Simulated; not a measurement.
System: C5H9O (charge 0, doublet). It need not be the lowest isomer of its formula. 
Geometry from a B3LYP-D3(BJ)/def2-TZVP optimisation:
SMILES: O=CCCC[CH2]
```xyz
15

C     -2.8728    -0.2497    -0.4625
C     -1.4850    -0.6109    -0.8441
C     -0.4187     0.0299     0.0453
C      0.9950    -0.3366    -0.3787
C      2.0859     0.2788     0.4537
O      1.9095     1.0177     1.3873
H     -3.7161    -0.8160    -0.8328
H     -3.0749     0.6498     0.1036
H     -1.3690    -1.7022    -0.8379
H     -1.2956    -0.3179    -1.8910
H     -0.5750    -0.2703     1.0835
H     -0.5300     1.1167     0.0280
H      1.1519    -1.4233    -0.3577
H      1.1889    -0.0494    -1.4209
H      3.1171     0.0017     0.1447
```
Charge 0, spin multiplicity 2.


Quantity: enthalpy of formation at 298 K (from the atomisation energy, B3LYP-D3(BJ)/def2-TZVP harmonic zero-point and thermal terms from the program, and the atoms' enthalpies of formation in the G2/97 table; no spin-orbit terms, and no core term in the frozen-core levels), in eV. Cores are frozen in the correlated levels unless marked. UHF or UKS for open shells. No spin-orbit coupling. Non-relativistic. The coupled-cluster limit lacks core correlation, which all-electron functionals hold. Basis-set limits of correlation are two-point, X^-3; Hartree-Fock from the larger set. [CCSD(T)-MP2]/basis is that difference in the basis named.

```tsv
level	program	enthalpy of formation at 298 K (eV)
HF/6-31G	unnamed code	18.77
```

Estimate the value at RI-MP2/CBS(cc-pVTZ,cc-pVQZ)+[CCSD(T)-MP2]/cc-pVTZ as computed with an electronic-structure code.

-0.15 eV, so HF/6-31G differs from it by 18.92 eV.
